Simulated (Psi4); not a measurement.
# CH3P (phosphethene): OMP2/def2-TZVPP (density fitting for correlation)

Aim: the energy change on altering one bond length of CH3P (phosphethene) at OMP2/def2-TZVPP (density fitting for correlation), from 2 runs. 

The results are computed with Psi4 1.11.

1 further run of the same task is left out (it didn't finish).

### Step 1. The system as given

The species is CH3P (5 atoms), meant as a singlet with charge 0. As SMILES, `C=P`. The shape is that of a GFN2-xTB optimisation.

Bond lengths: C1–P2 1.663 Å, C1–H3 1.078 Å, C1–H4 1.077 Å, P2–H5 1.408 Å. Angles: C1–P2–H5 97.7°, P2–C1–H3 119.7°, P2–C1–H4 124.4°, H3–C1–H4 115.8°.

### Step 2. A single-point energy at OMP2/def2-TZVPP (density fitting for correlation)

Input file job.inp:

```
memory 1.6 GB

molecule m {
  0 1
  C     -0.215490    -0.492820     0.091040
  P      0.745240     0.776720     0.571430
  H     -0.319450    -1.355480     0.729180
  H     -0.760850    -0.526780    -0.836820
  H      0.550550     1.598360    -0.554830
  symmetry c1
  no_reorient
  no_com
}

set basis def2-TZVPP
set puream true
set e_convergence 1e-09
set d_convergence 1e-08
set scf_type pk
set num_frozen_docc 6

e_tot, wfn = energy('omp2', return_wfn=True)
print_variables()
```

Started as:

```console
$ psi4 -i job.inp -o job.out -n 1
```

job.out:

```text
Psi4 1.11 release

   => Loading Basis Set <=

    Name: DEF2-TZVPP
    Role: ORBITAL
    Keyword: BASIS

         ---------------------------------------------------------
                                   SCF
                              RHF Reference
                        1 Threads,   1525 MiB Core
         ---------------------------------------------------------

  ==> Geometry <==

    Molecular point group: c1
    Full point group: C1

    Geometry (in Angstrom), charge = 0, multiplicity = 1:

       Center              X                  Y                   Z               Mass
    ------------   -----------------  -----------------  -----------------  -----------------
         C           -0.215490000000    -0.492820000000     0.091040000000    12.000000000000
         P            0.745240000000     0.776720000000     0.571430000000    30.973761998420
         H           -0.319450000000    -1.355480000000     0.729180000000     1.007825032230
         H           -0.760850000000    -0.526780000000    -0.836820000000     1.007825032230
         H            0.550550000000     1.598360000000    -0.554830000000     1.007825032230

  Running in c1 symmetry.

  Rotational constants: A =      3.13626  B =      0.32766  C =      0.29667 [cm^-1]
  Rotational constants: A =  94022.72187  B =   9823.04521  C =   8893.85768 [MHz]
  Nuclear repulsion =   48.777190341997532

  Charge       = 0
  Multiplicity = 1
  Electrons    = 24
  Nalpha       = 12
  Nbeta        = 12

  ==> Algorithm <==

  SCF Algorithm Type is PK.
  DIIS enabled.
  MOM disabled.
  Fractional occupation disabled.
  Guess Type is SAD.
  Energy threshold   = 1.00e-09
  Density threshold  = 1.00e-08
  Integral threshold = 1.00e-12

  ==> Primary Basis <==

  Basis Set: DEF2-TZVPP
    Blend: DEF2-TZVPP
    Number of shells: 43
    Number of basis functions: 115
    Number of Cartesian functions: 129
    Spherical Harmonics?: true
    Max angular momentum: 3

  ==> Integral Setup <==

  Using in-core PK algorithm.
   Calculation information:
      Number of atoms:                   5
      Number of AO shells:              43
      Number of primitives:             71
      Number of atomic orbitals:       129
      Number of basis functions:       115

      Integral cutoff                 1.00e-12
      Number of threads:                 1

  Performing in-core PK
  Using 44495570 doubles for integral storage.
  We computed 437766 shell quartets total.
  Whereas there are 447931 unique shell quartets.

  ==> DiskJK: Disk-Based J/K Matrices <==

    J tasked:                  Yes
    K tasked:                  Yes
    wK tasked:                  No
    Memory [MiB]:             1144
    Schwarz Cutoff:          1E-12

  Minimum eigenvalue in the overlap matrix is 5.2671516491E-04.
  Reciprocal condition number of the overlap matrix is 8.2945388857E-05.
    Using symmetric orthogonalization.

  ==> Pre-Iterations <==

  SCF Guess: Superposition of Atomic Densities via on-the-fly atomic UHF (no occupation information).

   -------------------------
    Irrep   Nso     Nmo
   -------------------------
     A        115     115
   -------------------------
    Total     115     115
   -------------------------

  ==> Iterations <==

                        Total Energy        Delta E     RMS |[F,P]|

   @RHF iter SAD:  -379.73534544772275   -3.79735e+02   0.00000e+00
   @RHF iter   1:  -380.26715769198580   -5.31812e-01   3.01836e-03 ADIIS/DIIS
   @RHF iter   2:  -380.31462702661952   -4.74693e-02   1.69637e-03 ADIIS/DIIS
   @RHF iter   3:  -380.33422655278349   -1.95995e-02   3.31595e-04 ADIIS/DIIS
   @RHF iter   4:  -380.33572606899821   -1.49952e-03   1.28903e-04 ADIIS/DIIS
   @RHF iter   5:  -380.33597806062085   -2.51992e-04   3.74199e-05 DIIS
   @RHF iter   6:  -380.33601555709686   -3.74965e-05   1.57069e-05 DIIS
   @RHF iter   7:  -380.33602266040839   -7.10331e-06   4.38510e-06 DIIS
   @RHF iter   8:  -380.33602338495410   -7.24546e-07   9.03348e-07 DIIS
   @RHF iter   9:  -380.33602340414257   -1.91885e-08   1.57731e-07 DIIS
   @RHF iter  10:  -380.33602340475005   -6.07486e-10   4.46721e-08 DIIS
   @RHF iter  11:  -380.33602340479882   -4.87717e-11   1.02734e-08 DIIS
   @RHF iter  12:  -380.33602340480064   -1.81899e-12   2.24962e-09 DIIS
  Energy and wave function converged.

  ==> Post-Iterations <==

    Orbital Energies [Eh]
    ---------------------

    Doubly Occupied:

       1A    -79.938973     2A    -11.256813     3A     -7.484888
       4A     -5.378010     5A     -5.377815     6A     -5.377041
       7A     -0.981507     8A     -0.754562     9A     -0.616929
      10A     -0.526032    11A     -0.398441    12A     -0.361862

    Virtual:

      13A      0.063059    14A      0.139672    15A      0.177100
      16A      0.204785    17A      0.222332    18A      0.295782
      19A      0.318218    20A      0.338899    21A      0.345439
[... 30 lines of this table left out ...]
     112A      8.285286   113A      8.505174   114A     16.565027
     115A     23.969504

    Final Occupation by Irrep:
              A
    DOCC [    12 ]
    NA   [    12 ]
    NB   [    12 ]

  @RHF Final Energy:  -380.33602340480064

   => Energetics <=

    Nuclear Repulsion Energy =             48.7771903419975317
    One-Electron Energy =                -621.3206809572194516
    Two-Electron Energy =                 192.2074672104212709
    Total Energy =                       -380.3360234048006419

Computation Completed

Properties will be evaluated at   0.000000,   0.000000,   0.000000 [a0]

Properties computed using the SCF density matrix

 Multipole Moments:

 ------------------------------------------------------------------------------------
     Multipole            Electronic (a.u.)      Nuclear  (a.u.)        Total (a.u.)
 ------------------------------------------------------------------------------------

 L = 1.  Multiply by 2.5417464519 to convert [e a0] to [Debye]
 Dipole X            :        -17.9252813           17.6801076           -0.2451737
 Dipole Y            :        -16.0477332           15.8925589           -0.1551742
 Dipole Z            :        -16.2621445           15.9780501           -0.2840944
 Magnitude           :                                                    0.4060773

 ------------------------------------------------------------------------------------

	total time  =          3 seconds =       0.05 minutes
  Constructing Basis Sets for DFOCC...

   => Loading Basis Set <=

    Name: (DEF2-TZVPP AUX)
    Role: JKFIT
    Keyword: DF_BASIS_SCF

   => Loading Basis Set <=

    Name: (DEF2-TZVPP AUX)
    Role: RIFIT
    Keyword: DF_BASIS_CC

  Module DFOCC Options:
  ----------------------------------------------------------------------------
  ACTIVE                        => (empty)
  BASIS_RELATIVISTIC            => (empty)
  BENCH                         => (empty)
  CC_DIIS_MAX_VECS              => (empty)
  CC_DIIS_MIN_VECS              => (empty)
  CC_LAMBDA                     => (empty)
  CC_MAXITER                    => (empty)
  CC_TYPE                       => (empty)
  CHOLESKY                      => FALSE           !
  CHOLESKY_TOLERANCE            => (empty)
  CI_TYPE                       => (empty)
  COMPUT_S2                     => (empty)
  CUBEPROP_BASIS_FUNCTIONS      => (empty)
  CUBEPROP_FILEPATH             => (empty)
  CUBEPROP_ISOCONTOUR_THRESHOLD => (empty)
  CUBEPROP_ORBITALS             => (empty)
  CUBEPROP_TASKS                => (empty)
  CUBIC_BASIS_TOLERANCE         => (empty)
  CUBIC_BLOCK_MAX_POINTS        => (empty)
  CUBIC_GRID_OVERAGE            => (empty)
  CUBIC_GRID_SPACING            => (empty)
  CUTOFF                        => (empty)
  DDX                           => (empty)
  DEBUG                         => (empty)
  DERTYPE                       => (empty)
  DF_BASIS_CC                   => (empty)
  DIE_IF_NOT_CONVERGED          => (empty)
  DKH_ORDER                     => (empty)
  DOCC                          => (empty)
  DO_DIIS                       => (empty)
  DO_LEVEL_SHIFT                => (empty)
  DO_SCS                        => FALSE           !
  DO_SOS                        => FALSE           !
  E3_SCALE                      => (empty)
  EKT_IP                        => (empty)
  EXTERNAL_POTENTIAL_SYMMETRY   => (empty)
  E_CONVERGENCE                 => 1e-09           !
  FREEZE_CORE                   => (empty)
  FREEZE_CORE_POLICY            => (empty)
  FROZEN_DOCC                   => (empty)
  FROZEN_UOCC                   => (empty)
  HESS_TYPE                     => (empty)
  INTEGRAL_CUTOFF               => (empty)
  INTEGRAL_PACKAGE              => (empty)
  LEVEL_SHIFT                   => (empty)
  LINEQ_SOLVER                  => (empty)
  LITERAL_CFOUR                 => (empty)
  LS_THC_BASIS_TOLERANCE        => (empty)
  LS_THC_DF                     => (empty)
  LS_THC_PRUNING_SCHEME         => (empty)
  LS_THC_RADIAL_POINTS          => (empty)
  LS_THC_SPHERICAL_POINTS       => (empty)
  LS_THC_S_EPSILON              => (empty)
  LS_THC_WEIGHTS_TOLERANCE      => (empty)
  MAT_NUM_COLUMN_PRINT          => (empty)
  MAX_MOGRAD_CONVERGENCE        => (empty)
  MAX_RADIAL_MOMENT             => (empty)
  MBIS_D_CONVERGENCE            => (empty)
  MBIS_MAXITER                  => (empty)
  MBIS_PRUNING_SCHEME           => (empty)
  MBIS_RADIAL_POINTS            => (empty)
  MBIS_SPHERICAL_POINTS         => (empty)
  MOLDEN_WITH_VIRTUAL           => (empty)
  MOLDEN_WRITE                  => (empty)
  MO_DIIS_NUM_VECS              => (empty)
  MO_MAXITER                    => (empty)
  MO_STEP_MAX                   => (empty)
  MP2_AMP_TYPE                  => (empty)
  MP2_OS_SCALE                  => (empty)
  MP2_SOS_SCALE                 => (empty)
  MP2_SOS_SCALE2                => (empty)
  MP2_SS_SCALE                  => (empty)
  MP2_TYPE                      => (empty)
  MP_TYPE                       => (empty)
  NAT_ORBS                      => FALSE           !
  NUM_FROZEN_DOCC               => 6               !
  NUM_FROZEN_UOCC               => (empty)
  NUM_GPUS                      => (empty)
  OCC_ORBS_PRINT                => (empty)
  OEPROP                        => (empty)
  OO_SCALE                      => (empty)
  OPT_METHOD                    => (empty)
  ORBITAL_OPTIMIZER_PACKAGE     => (empty)
  ORB_OPT                       => TRUE            !
  ORB_RESP_SOLVER               => (empty)
  ORTH_TYPE                     => (empty)
  PARENT_SYMMETRY               => (empty)
  PCG_BETA_TYPE                 => (empty)
  PCG_CONVERGENCE               => (empty)
  PCG_MAXITER                   => (empty)
  PCM                           => (empty)
  PE                            => (empty)
  PPL_TYPE                      => (empty)
  PRINT                         => (empty)
  PRINT_NOONS                   => (empty)
  PROPERTIES                    => (empty)
  PROPERTIES_ORIGIN             => (empty)
  PUREAM                        => TRUE            !
  QCHF                          => (empty)
  QC_MODULE                     => (empty)
  RAS1                          => (empty)
  RAS2                          => (empty)
  RAS3                          => (empty)
  RAS4                          => (empty)
  READ_SCF_3INDEX               => (empty)
  REGULARIZATION                => (empty)
  REG_PARAM                     => (empty)
  RELATIVISTIC                  => (empty)
  REMP_A                        => (empty)
  RESTRICTED_DOCC               => (empty)
  RESTRICTED_UOCC               => (empty)
  RMS_MOGRAD_CONVERGENCE        => (empty)
  R_CONVERGENCE                 => (empty)
  SCF_TYPE                      => PK              !
  SCREENING                     => (empty)
  SCS_TYPE                      => (empty)
  SOCC                          => (empty)
  SOS_TYPE                      => (empty)
  TRIPLES_IABC_TYPE             => (empty)
  WFN                           => (empty)
  WFN_TYPE                      => DF-OMP2         !
  WRITER_FILE_LABEL             => (empty)
  ZORA_BASIS_TOLERANCE          => (empty)
  ZORA_NR_DEBUG                 => (empty)
  ZORA_PRUNING_SCHEME           => (empty)
  ZORA_RADIAL_POINTS            => (empty)
  ZORA_SPHERICAL_POINTS         => (empty)

	Warning: cc_lambda option is changed to TRUE
	For this residual convergence, default PCG convergence is:     1.00e-07
	For this energy convergence, default RMS orbital gradient is:     3.16e-07
	For this energy convergence, default MAX orbital gradient is:     2.00e-06

 ==============================================================================
 ==============================================================================
 ==============================================================================

                      DF-OMP2 (DF-OO-MP2)

 ==============================================================================
 ==============================================================================
 ==============================================================================

	MO Hessian type is changed to 'HF'
	MO spaces...

	 FC   OCC   VIR   FV
	----------------------
	  6    6   103    0
	Number of basis functions in the DF-HF basis: 257
	Number of basis functions in the DF-CC basis: 289

	Minimum required memory for amplitudes:      8.74 MB

	Computing DF-MP2 energy using SCF MOs (Canonical DF-MP2)...
	=======================================================================
	Nuclear Repulsion Energy (a.u.)    :    48.77719034199753
	DF-HF Energy (a.u.)                :  -380.33602340480064
	REF Energy (a.u.)                  :  -380.33602340480064
	DF-MP2 Correlation Energy (a.u.)   :    -0.31695287869830
	DF-MP2 Total Energy (a.u.)         :  -380.65297628349896
	=======================================================================

	Number of independent-pairs: 1272

 ==============================================================================
 ================ Performing DF-OMP2 iterations... ============================
 ==============================================================================
	            Minimizing DF-MP2-L Functional
	            ------------------------------
 Iter       E_total           DE           RMS MO Grad      MAX MO Grad      RMS T2
 ----    ---------------    ----------     -----------      -----------     ----------
	successfully fired up coupled DIIS...
   1     -380.6575628346     -4.54e-03       2.97e-04         2.99e-03        2.33e-05
   2     -380.6576582424     -9.54e-05       1.19e-04         2.04e-03        3.14e-06
   3     -380.6576823532     -2.41e-05       8.50e-05         1.55e-03        6.98e-07
[... 17 lines of this table left out ...]
  21     -380.6577164912     -8.53e-13       6.15e-09         1.05e-07        1.35e-10

 ==============================================================================
 ======================== DF-OMP2 ITERATIONS ARE CONVERGED ====================
 ==============================================================================

	Computing MP2 energy using optimized MOs...
	=======================================================================
	Nuclear Repulsion Energy (a.u.)    :    48.77719034199753
	DF-HF Energy (a.u.)                :  -380.33602340480064
	REF Energy (a.u.)                  :  -380.33115007373124
	DF-MP2 Correlation Energy (a.u.)   :    -0.32169308644109
	DF-MP2 Total Energy (a.u.)         :  -380.65771649124173
	=======================================================================

	=======================================================================
	================ DF-OMP2 FINAL RESULTS ================================
	=======================================================================
	Nuclear Repulsion Energy (a.u.)    :    48.77719034199753
	DF-HF Energy (a.u.)                :  -380.33602340480064
	REF Energy (a.u.)                  :  -380.33115007373124
	DF-OMP2 Correlation Energy (a.u.)  :    -0.32169308643660
	Edfomp2 - Eref (a.u.)              :    -0.32656641750600
	DF-OMP2 Total Energy (a.u.)        :  -380.65771649123724
	=======================================================================

	total time  =         18 seconds =       0.30 minutes

  Variable Map:
  ----------------------------------------------------------------------------
  "CURRENT CORRELATION ENERGY"       =>      -0.321693086437
  "CURRENT ENERGY"                   =>    -380.657716491237
  "CURRENT REFERENCE ENERGY"         =>    -380.336023404801
  "DD SOLVATION ENERGY"              =>       0.000000000000
  "HF KINETIC ENERGY"                =>     380.298220526673
  "HF POTENTIAL ENERGY"              =>    -760.634243931473
  "HF TOTAL ENERGY"                  =>    -380.336023404801
  "HF VIRIAL RATIO"                  =>       2.000099403247
  "MP2 CORRELATION ENERGY"           =>      -0.316952878698
  "MP2 DOUBLES ENERGY"               =>      -0.316952878698
  "MP2 SINGLES ENERGY"               =>       0.000000000000
  "MP2 TOTAL ENERGY"                 =>    -380.652976283499
  "NUCLEAR REPULSION ENERGY"         =>      48.777190341998
  "OMP2 CORRELATION ENERGY"          =>      -0.321693086437
  "OMP2 REFERENCE CORRECTION ENERGY" =>       0.004873331069
  "OMP2 TOTAL ENERGY"                =>    -380.657716491237
  "ONE-ELECTRON ENERGY"              =>    -621.320680957219
  "PCM POLARIZATION ENERGY"          =>       0.000000000000
  "PE ENERGY"                        =>       0.000000000000
  "SCF ITERATION ENERGY"             =>    -380.336023404801
  "SCF ITERATIONS"                   =>      12.000000000000
  "SCF TOTAL ENERGY"                 =>    -380.336023404801
  "SCS(N)-MP2 CORRELATION ENERGY"    =>     380.336023404801
  "SCS(N)-MP2 TOTAL ENERGY"          =>       0.000000000000
  "SCS(N)-OMP2 CORRELATION ENERGY"   =>     380.336023404801
  "SCS(N)-OMP2 TOTAL ENERGY"         =>       0.000000000000
  "SCS-MP2 CORRELATION ENERGY"       =>     380.336023404801
  "SCS-MP2 TOTAL ENERGY"             =>       0.000000000000
  "SCS-OMP2 CORRELATION ENERGY"      =>     380.336023404801
  "SCS-OMP2 TOTAL ENERGY"            =>       0.000000000000
  "SOS-MP2 CORRELATION ENERGY"       =>     380.336023404801
  "SOS-MP2 TOTAL ENERGY"             =>       0.000000000000
  "SOS-OMP2 CORRELATION ENERGY"      =>     380.336023404801
  "SOS-OMP2 TOTAL ENERGY"            =>       0.000000000000
  "TWO-ELECTRON ENERGY"              =>     192.207467210421

  Array Variable Map:
  ----------------------------------------------------------------------------
  "CURRENT DIPOLE"                   =>      -0.245173731139 ... -0.284094350479 1 by 3
  "SCF DIPOLE"                       =>      -0.245173731139 ... -0.284094350479 1 by 3
  "SCF TOTAL ENERGIES"               =>    -379.735345447723 ... -380.336023404801 1 by 13

    Psi4 run time: 0:00:21.21
```

It took 23 s on 1 thread of Intel Xeon Platinum 8375C at 2.90GHz (Ice Lake), shared host; peak memory 0.54 GiB.

[end of part 1 of 2]
